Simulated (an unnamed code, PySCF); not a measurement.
**Data sheet of C2H4O (SMILES CC=O)**

**Molecular properties.** Dipole moment: 2.96 D (CAM-B3LYP/def2-TZVPD, PySCF) [1]. Dipole moment: 3.23 D (HF/def2-TZVPD, PySCF) [2]. Dipole moment: 2.74 D (PBE/def2-TZVPD, PySCF) [1]. Highest occupied level: -9.03 eV (CAM-B3LYP/def2-TZVPD, PySCF) [1]. Highest occupied level: -11.61 eV (HF/def2-TZVPD, PySCF) [2]. Highest occupied level: -5.94 eV (PBE/def2-TZVPD, PySCF) [1]. Mean static polarisability: 30.2 bohr³ (CAM-B3LYP/def2-TZVPD, PySCF) [1]. Mean static polarisability: 28.1 bohr³ (HF/def2-TZVPD, PySCF) [2]. Mean static polarisability: 32.1 bohr³ (PBE/def2-TZVPD, PySCF) [1]. Orbital gap: 9.47 eV (CAM-B3LYP/def2-TZVPD, PySCF) [1]. Orbital gap: 13.45 eV (HF/def2-TZVPD, PySCF) [2]. Orbital gap: 3.95 eV (PBE/def2-TZVPD, PySCF) [1]. Atomisation energy: 678.0 kcal/mol (CCSD(T)/CBS(cc-pVQZ,cc-pV5Z) + [CCSDT(Q) - CCSD(T)]/cc-pVDZ + core + X2C, the unnamed code) [3].

[1] gas phase, geometry r2SCAN-D4/def2-TZVP. [2] gas phase, geometry B3LYP-D3(BJ)/def2-TZVP. [3] electronic, to ground-state atoms. No spin-orbit coupling.

Levels differ between rows, so values are not all on one footing.
